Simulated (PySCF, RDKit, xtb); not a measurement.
# SiHSF: a search for the lowest isomer, part 2 of 3

Only the formula SiHSF is given. Aim: find the structure of lowest free energy at 298.15 K, then its properties.

xtb, the unnamed code and PySCF; isolated molecules. The steps go on from the part before.

## Step 6: After refinement

| label | spin | r2SCAN-D4/def2-SVP (kcal/mol) | PBE0-D4/def2-SVP, relaxed (kcal/mol) | time |
| --- | --- | --- | --- | --- |
| c437 | singlet | 0.0 | 0.0 | 12 s |
| c898 | singlet | 7.6 | 6.4 | 9.3 s |
| c127a | singlet | 8.2 | 6.7 | 11 s |

c437: Bond lengths: F1–Si3 1.612 Å, S2–Si3 1.929 Å, Si3–H4 1.480 Å. Angles: F1–Si3–S2 126.2°, F1–Si3–H4 103.8°, S2–Si3–H4 129.9°.

c898: Bond lengths: F1–Si3 1.636 Å, S2–Si3 2.154 Å, S2–H4 1.353 Å. Angles: F1–Si3–S2 97.7°, Si3–S2–H4 92.1°.

c127a: Bond lengths: F1–Si3 1.642 Å, S2–Si3 2.160 Å, S2–H4 1.353 Å. Angles: F1–Si3–S2 98.9°, Si3–S2–H4 94.6°.

## Step 7: Vibrations and thermal terms

The lowest few go on as finalists. In this search the thermal terms come from GFN2-xTB at its own nearest minimum. The first, c437:

The input, start.xyz:

```xyz
4
c437
F     -1.460750     0.461576    -0.014684
S      1.516336     0.772416     1.003232
Si    -0.180901    -0.115977     0.777818
H     -0.631170    -1.441294     1.259683
```

Command:

```bash
$ xtb start.xyz --gfn 2 --ohess tight
```

The program printed, cut to the lines that bear on the results:

```text
[...]
         ::                     SUMMARY                     ::
         :::::::::::::::::::::::::::::::::::::::::::::::::::::
         :: total energy             -10.298847134713 Eh    ::
         :: gradient norm              0.000070006587 Eh/a0 ::
         :: HOMO-LUMO gap              3.144808939514 eV    ::
         ::.................................................::
         :: SCC energy               -10.350668162689 Eh    ::
         :: -> isotropic ES            0.026179092485 Eh    ::
         :: -> anisotropic ES          0.001695601771 Eh    ::
         :: -> anisotropic XC         -0.013851691780 Eh    ::
         :: -> dispersion             -0.002105885154 Eh    ::
         :: repulsion energy           0.051821027976 Eh    ::
         :: add. restraining           0.000000000000 Eh    ::
         :: total charge              -0.000000000000 e     ::
         :::::::::::::::::::::::::::::::::::::::::::::::::::::
[...]
          | TOTAL ENERGY              -10.298847134726 Eh   |
          | TOTAL ENTHALPY            -10.281433835354 Eh   |
          | TOTAL FREE ENERGY         -10.313063976834 Eh   |
          | GRADIENT NORM               0.000070503691 Eh/α |
[...]
```

## Step 8: Zero-point energy and free-energy terms

As xtb prints them, at 298.15 K, with its own treatment of low modes:

| label | SMILES | spin | lowest mode (cm⁻¹) | zero-point (kcal/mol) | G − E (kcal/mol) |
| --- | --- | --- | --- | --- | --- |
| c437 | F[SiH]=S | singlet | 202 | 7.9 | -8.9 |
| c898 | [F][Si][SH] ‡ | singlet | 221 | 7.0 | -10.2 |
| c127a | [F][Si][SH] ‡ | singlet | 237 | 6.8 | -10.3 |

‡ marks the bonded skeleton alone, with all bonds drawn single: no Lewis structure was assigned that passes a check against the bond lengths.

## Step 9: Energies at the top level

Single points at CCSD(T)/def2-TZVP on the refined geometries decide the order.

c437, CCSD(T)/def2-TZVP:

The input, job.py:

```python
# F[SiH]=S
from pyscf import gto, cc

mol = gto.Mole()
mol.atom = 'F -1.460750 0.461576 -0.014684; S 1.516336 0.772416 1.003232; Si -0.180901 -0.115977 0.777818; H -0.631170 -1.441294 1.259683'
mol.verbose = 3
mol.max_memory = 3720
mol.basis = 'def2-tzvp'
mol.build()

mf = mol.RHF()
mf.max_cycle = 100
mf.conv_tol = 1e-09
mf.kernel()
if not mf.converged:
    mf = mf.newton().run(mf.mo_coeff, mf.mo_occ)

mycc = cc.CCSD(mf, frozen=11)
mycc.kernel()
e_t = mycc.ccsd_t()
energy = mycc.e_tot + e_t
print('E = %.10f Eh' % energy)
```

Command:

```bash
$ OMP_NUM_THREADS=2 python job.py
```

The program printed:

```text
<dir> SyntaxWarning: invalid escape sequence '\W'
  S = {(paw_set(r)[0], bool(re.search(r"spin_orbit\W+true|paw_fr", str((r.get("files") or {}).get("input") or "")) or re.search("(?i)spin.orbit\W+(value\W+)?(true|yes)|value\W+spin-orbit", json.dumps(r.get("inputs"), default=str)))) for r in records}
converged SCF energy = -786.626067359813
E(CCSD) = -787.1711508164021  E_corr = -0.5450834565895504
CCSD(T) correction = -0.0225882628286291
E = -787.1937390792 Eh
```

Run time: 29 s. Hardware: 2 threads of Arm Neoverse V1, shared host; peak memory 0.8 GiB.

## Step 10: c898 at CCSD(T)/def2-TZVP

The input, input.py:

```python
from pyscf import gto, cc

mol = gto.Mole()
mol.atom = [
    ('F', (-1.110197, -1.199486, 1.257223)),
    ('S', (-0.867866, 0.641972, -0.937213)),
    ('Si', (-0.058377, -1.116408, 0.007016)),
    ('H', (0.059862, 0.600304, -1.920839)),
]
mol.charge = 0
mol.verbose = 3
mol.spin = 0
mol.basis = 'def2-tzvp'
mol.max_memory = 3720
mol.build()

mf = mol.RHF()
mf.max_cycle = 100
mf.conv_tol = 1e-09
mf.kernel()
if not mf.converged:
    mf = mf.newton().run(mf.mo_coeff, mf.mo_occ)

mycc = cc.CCSD(mf, frozen=11)
mycc.kernel()
e_t = mycc.ccsd_t()
e_tot = mycc.e_tot + e_t
print('Final energy', e_tot)
```

Command:

```bash
$ OMP_NUM_THREADS=2 python input.py
```

The program printed:

```text
<dir> SyntaxWarning: invalid escape sequence '\W'
  S = {(paw_set(r)[0], bool(re.search(r"spin_orbit\W+true|paw_fr", str((r.get("files") or {}).get("input") or "")) or re.search("(?i)spin.orbit\W+(value\W+)?(true|yes)|value\W+spin-orbit", json.dumps(r.get("inputs"), default=str)))) for r in records}
converged SCF energy = -786.612354798528
E(CCSD) = -787.1591238903748  E_corr = -0.5467690918462544
CCSD(T) correction = -0.0216732382004829
Final energy -787.1807971285753
```

Run time: 28 s. Hardware: 2 threads of Arm Neoverse V1, shared host; peak memory 0.8 GiB.

## Step 11: The ranking

Energies in kcal/mol from c437; G adds the thermal terms to the CCSD(T)/def2-TZVP energy. The columns left of the relaxed level are at the tight-binding geometries.

| label | SMILES | spin | GFN2-xTB | HF/STO-3G | r2SCAN-D4/def2-SVP | PBE0-D4/def2-SVP | HF/def2-TZVP | MP2/def2-TZVP | CCSD(T)/def2-TZVP | G | share at equilibrium | T1 |
| --- | --- | --- | --- | --- | --- | --- | --- | --- | --- | --- | --- | --- |
| c437 | F[SiH]=S | singlet | 0.0 | 0.0 | 0.0 | 0.0 | 0.0 | 0.0 | 0.0 | 0.0 | 100.0 % | 0.015 |
| c898 | [F][Si][SH] ‡ | singlet | 28.6 | -22.9 | 7.6 | 6.4 | 8.6 | 11.6 | 8.1 | 6.9 | < 0.1 % | 0.015 |
| c127a | [F][Si][SH] ‡ | singlet | 28.5 | -22.1 | 8.2 | 6.7 | 10.0 | 12.8 | 9.4 | 8.0 | < 0.1 % | 0.015 |

‡ marks the bonded skeleton alone, with all bonds drawn single: no Lewis structure was assigned that passes a check against the bond lengths.

Lowest found: c437, `F[SiH]=S`, a singlet. Bond lengths: F1–Si3 1.612 Å, S2–Si3 1.929 Å, Si3–H4 1.480 Å. Angles: F1–Si3–S2 126.2°, F1–Si3–H4 103.8°, S2–Si3–H4 129.9°.

```xyz
4

F    -1.4607    0.4616   -0.0147
S     1.5163    0.7724    1.0032
Si   -0.1809   -0.1160    0.7778
H    -0.6312   -1.4413    1.2597
```

## Step 12: Density, orbitals and dipole (PBE0/def2-TZVPD)

The input, run.py:

```python
from pyscf import gto, dft

mol = gto.M(
    atom=[
    ('F', (-1.460750, 0.461576, -0.014684)),
    ('S', (1.516336, 0.772416, 1.003232)),
    ('Si', (-0.180901, -0.115977, 0.777818)),
    ('H', (-0.631170, -1.441294, 1.259683)),
],
    basis='def2-tzvpd',
    max_memory=3720,
    verbose=3,
)

myscf = dft.RKS(mol, xc='pbe0')
myscf = myscf.density_fit(auxbasis='def2-universal-jkfit')
myscf.conv_tol = 1e-09
myscf.max_cycle = 100
myscf.grids.level = 3
myscf.kernel()
if not myscf.converged:
    myscf = myscf.newton().run(myscf.mo_coeff, myscf.mo_occ)

e_tot = myscf.e_tot
print('E = %.10f Eh' % e_tot)
grad = myscf.nuc_grad_method().kernel()
myscf.analyze()
```

Command:

```bash
$ OMP_NUM_THREADS=2 python run.py
```

The program printed:

```text
<dir> SyntaxWarning: invalid escape sequence '\W'
  S = {(paw_set(r)[0], bool(re.search(r"spin_orbit\W+true|paw_fr", str((r.get("files") or {}).get("input") or "")) or re.search("(?i)spin.orbit\W+(value\W+)?(true|yes)|value\W+spin-orbit", json.dumps(r.get("inputs"), default=str)))) for r in records}
converged SCF energy = -787.911398012977
E = -787.9113980130 Eh
--------------- DFRKS gradients ---------------
         x                y                z
0 F    -0.0145181755     0.0067036749    -0.0090149050
1 S     0.0042424950     0.0023926959     0.0004546558
2 Si     0.0111355157    -0.0070451483     0.0079879362
3 H    -0.0008084327    -0.0020247242     0.0006594828
----------------------------------------------
**** MO energy ****
MO #1   energy= -89.0157272378371  occ= 2
MO #2   energy= -66.3385062646808  occ= 2
MO #3   energy= -24.800762794152   occ= 2
MO #4   energy= -7.99580129987565  occ= 2
MO #5   energy= -5.93048869746092  occ= 2
MO #6   energy= -5.92881495713312  occ= 2
MO #7   energy= -5.92582124454396  occ= 2
MO #8   energy= -5.41328486350578  occ= 2
MO #9   energy= -3.75126117078028  occ= 2
MO #10  energy= -3.74640385824777  occ= 2
MO #11  energy= -3.74342992945644  occ= 2
MO #12  energy= -1.25156711125756  occ= 2
MO #13  energy= -0.736930616830549 occ= 2
MO #14  energy= -0.582548406014502 occ= 2
MO #15  energy= -0.501335862489704 occ= 2
MO #16  energy= -0.491712983778458 occ= 2
MO #17  energy= -0.461267411609254 occ= 2
MO #18  energy= -0.371105179814341 occ= 2
MO #19  energy= -0.304624309609124 occ= 2
MO #20  energy= -0.286966907715781 occ= 2
MO #21  energy= -0.0823174079685339 occ= 0
MO #22  energy= -0.038062815845235 occ= 0
MO #23  energy= 0.0118019133124322 occ= 0
MO #24  energy= 0.022455301335877  occ= 0
MO #25  energy= 0.0433697136478825 occ= 0
MO #26  energy= 0.0468599051340299 occ= 0
MO #27  energy= 0.0510715223481186 occ= 0
MO #28  energy= 0.0824082772380539 occ= 0
MO #29  energy= 0.0835127974937522 occ= 0
MO #30  energy= 0.0884939486860569 occ= 0
MO #31  energy= 0.109166613660445  occ= 0
MO #32  energy= 0.113009331810693  occ= 0
MO #33  energy= 0.149819348650498  occ= 0
MO #34  energy= 0.155362652346315  occ= 0
MO #35  energy= 0.162184903321744  occ= 0
MO #36  energy= 0.175577383514391  occ= 0
MO #37  energy= 0.185319415633406  occ= 0
MO #38  energy= 0.194180521066344  occ= 0
MO #39  energy= 0.199852519451014  occ= 0
MO #40  energy= 0.207154008998147  occ= 0
MO #41  energy= 0.222165867855449  occ= 0
MO #42  energy= 0.238762066745048  occ= 0
MO #43  energy= 0.250969447435205  occ= 0
MO #44  energy= 0.257556317941933  occ= 0
MO #45  energy= 0.290431336062738  occ= 0
MO #46  energy= 0.302008685932161  occ= 0
MO #47  energy= 0.30931329871738   occ= 0
MO #48  energy= 0.344046218438575  occ= 0
MO #49  energy= 0.344771291048817  occ= 0
MO #50  energy= 0.361645993220469  occ= 0
MO #51  energy= 0.364687776624922  occ= 0
MO #52  energy= 0.374723934159816  occ= 0
MO #53  energy= 0.441451284930542  occ= 0
MO #54  energy= 0.455279858685249  occ= 0
MO #55  energy= 0.484443714762964  occ= 0
MO #56  energy= 0.493742318736177  occ= 0
MO #57  energy= 0.520722171041028  occ= 0
MO #58  energy= 0.548689105453446  occ= 0
MO #59  energy= 0.551300662269684  occ= 0
MO #60  energy= 0.553639090078135  occ= 0
MO #61  energy= 0.591419686431025  occ= 0
MO #62  energy= 0.603818494594895  occ= 0
MO #63  energy= 0.63250003047199   occ= 0
MO #64  energy= 0.649431427538389  occ= 0
MO #65  energy= 0.659874756985989  occ= 0
MO #66  energy= 0.668800202496483  occ= 0
MO #67  energy= 0.707951044254853  occ= 0
MO #68  energy= 0.740199728281536  occ= 0
MO #69  energy= 0.803528590955584  occ= 0
MO #70  energy= 0.843165149483954  occ= 0
MO #71  energy= 0.977282116517289  occ= 0
MO #72  energy= 1.00865404436038   occ= 0
MO #73  energy= 1.01916413774115   occ= 0
MO #74  energy= 1.04452842176586   occ= 0
MO #75  energy= 1.05053003458386   occ= 0
MO #76  energy= 1.07413173904074   occ= 0
MO #77  energy= 1.08074067387443   occ= 0
MO #78  energy= 1.10172083816785   occ= 0
MO #79  energy= 1.13989879370076   occ= 0
MO #80  energy= 1.1797352506257    occ= 0
MO #81  energy= 1.18086565728295   occ= 0
MO #82  energy= 1.20774284674868   occ= 0
MO #83  energy= 1.27110251286755   occ= 0
MO #84  energy= 1.27626927790692   occ= 0
MO #85  energy= 1.37567153634447   occ= 0
MO #86  energy= 1.42448820315834   occ= 0
MO #87  energy= 1.43448902535828   occ= 0
MO #88  energy= 1.55264153705257   occ= 0
MO #89  energy= 1.64558973654367   occ= 0
MO #90  energy= 1.64893014656326   occ= 0
MO #91  energy= 1.66288230003702   occ= 0
MO #92  energy= 1.68149599290063   occ= 0
MO #93  energy= 1.68909976914328   occ= 0
MO #94  energy= 1.70624068461646   occ= 0
MO #95  energy= 1.74312082543562   occ= 0
MO #96  energy= 1.76260003302135   occ= 0
MO #97  energy= 1.81448149680688   occ= 0
MO #98  energy= 1.90495679892099   occ= 0
MO #99  energy= 1.94779696230962   occ= 0
MO #100 energy= 1.9698892239544    occ= 0
MO #101 energy= 1.99332306126269   occ= 0
MO #102 energy= 2.05765140240115   occ= 0
MO #103 energy= 2.13284792921091   occ= 0
MO #104 energy= 2.18906545456377   occ= 0
MO #105 energy= 2.29195034581744   occ= 0
MO #106 energy= 2.32710940104187   occ= 0
MO #107 energy= 2.33556404864577   occ= 0
MO #108 energy= 2.41265079778797   occ= 0
MO #109 energy= 2.45284302506857   occ= 0
MO #110 energy= 2.65520815242408   occ= 0
MO #111 energy= 2.80075123707519   occ= 0
MO #112 energy= 2.85279163884364   occ= 0
MO #113 energy= 2.93490408207176   occ= 0
MO #114 energy= 3.35314023498617   occ= 0
MO #115 energy= 3.56008636972919   occ= 0
MO #116 energy= 3.83743312481808   occ= 0
MO #117 energy= 4.23632436115429   occ= 0
MO #118 energy= 6.05723672062709   occ= 0
MO #119 energy= 6.28049874815788   occ= 0
MO #120 energy= 6.44976420996903   occ= 0
MO #121 energy= 6.85105054953644   occ= 0
MO #122 energy= 6.85329775272152   occ= 0
MO #123 energy= 6.87221167499206   occ= 0
MO #124 energy= 6.88314161847003   occ= 0
MO #125 energy= 6.95233863124795   occ= 0
MO #126 energy= 6.99098028042616   occ= 0
MO #127 energy= 7.20651253934254   occ= 0
MO #128 energy= 8.45459288038306   occ= 0
MO #129 energy= 8.47087384253423   occ= 0
MO #130 energy= 8.56719635243869   occ= 0
MO #131 energy= 8.64052170710224   occ= 0
MO #132 energy= 8.77837583167836   occ= 0
MO #133 energy= 9.01233009098507   occ= 0
MO #134 energy= 9.10017855262017   occ= 0
MO #135 energy= 9.37898303569094   occ= 0
MO #136 energy= 11.2977757769263   occ= 0
MO #137 energy= 18.9248152056739   occ= 0
MO #138 energy= 57.2220743469527   occ= 0
 ** Mulliken atomic charges  **
charge of    0F =     -0.48904
charge of    1S =     -0.39775
charge of    2Si =      0.96481
charge of    3H =     -0.07802
Dipole moment(X, Y, Z, Debye): -1.25618, -1.71906,  0.36349
```

Wall time 8.7 s (2 threads of Arm Neoverse V1, shared host); peak memory 1.1 GiB.

## Step 13: Electronic excitations (TD-PBE0/def2-SVPD)

An in-house driver calls PySCF's response routines at TD-PBE0/def2-SVPD; it has no typed input.

The program printed:

```text
coarse grid: 4960 points
cycle   1  E = -787.3970874925  dE =  2.362e-01  |g| = 5.446e-01  |ddm| = 2.211e+00
cycle   2  E = -787.2438918439  dE =  1.532e-01  |g| = 9.473e-01  |ddm| = 1.575e+00
cycle   3  E = -787.4708003643  dE = -2.269e-01  |g| = 6.677e-02  |ddm| = 1.060e+00
cycle   4  E = -787.4716488039  dE = -8.484e-04  |g| = 4.743e-02  |ddm| = 1.289e-01
cycle   5  E = -787.4722946794  dE = -6.459e-04  |g| = 5.517e-03  |ddm| = 5.723e-02
cycle   6  E = -787.4723033832  dE = -8.704e-06  |g| = 1.105e-03  |ddm| = 7.031e-03
final grid: 40648 points
cycle   7  E = -787.5542694662  dE = -1.868e-06  |g| = 5.158e-03  |ddm| = 2.401e-02
cycle   8  E = -787.5542525632  dE =  1.690e-05  |g| = 8.548e-03  |ddm| = 1.858e-02
cycle   9  E = -787.5542782895  dE = -2.573e-05  |g| = 7.630e-04  |ddm| = 1.204e-02
cycle  10  E = -787.5542784625  dE = -1.730e-07  |g| = 9.656e-05  |ddm| = 9.067e-04
cycle  11  E = -787.5542784643  dE = -1.814e-09  |g| = 5.000e-05  |ddm| = 1.268e-04
cycle  12  E = -787.5542784648  dE = -4.833e-10  |g| = 5.437e-06  |ddm| = 4.229e-05
converged SCF energy = -787.5542784648

Static polarisability (au): isotropic 47.339, principal 38.784 41.839 61.395

Singlet excitations
state   eV       nm        f      main configurations
  1   3.9347    315.1   0.00015   H->L 1.00
  2   5.1979    238.5   0.05667   H-1->L 0.72, H->L+1 0.20
  3   5.5776    222.3   0.04319   H->L+1 0.78, H-1->L 0.16
  4   6.0119    206.2   0.05924   H-1->L+1 0.97
  5   6.3465    195.4   0.00197   H-2->L 0.98
  6   7.3259    169.2   0.05377   H->L+2 0.74, H-2->L+1 0.21
  7   7.4373    166.7   0.00307   H-1->L+2 0.91
  8   7.5738    163.7   0.06048   H->L+3 0.93

Triplet excitations (Tamm-Dancoff, eV): 3.6093 3.6097 5.0107
```

It took 2.9 s on 2 threads of Arm Neoverse V1, shared host; peak memory 0.27 GiB.

The roots found:

| excited state | energy (eV) | strength |
| --- | --- | --- |
| 1 | 3.935 | 0.0001 |
| 2 | 5.198 | 0.0567 |
| 3 | 5.578 | 0.0432 |
| 4 | 6.012 | 0.0592 |
| 5 | 6.346 | 0.0020 |
| 6 | 7.326 | 0.0538 |
| 7 | 7.437 | 0.0031 |
| 8 | 7.574 | 0.0605 |

(Part 2 of 3 ends here.)
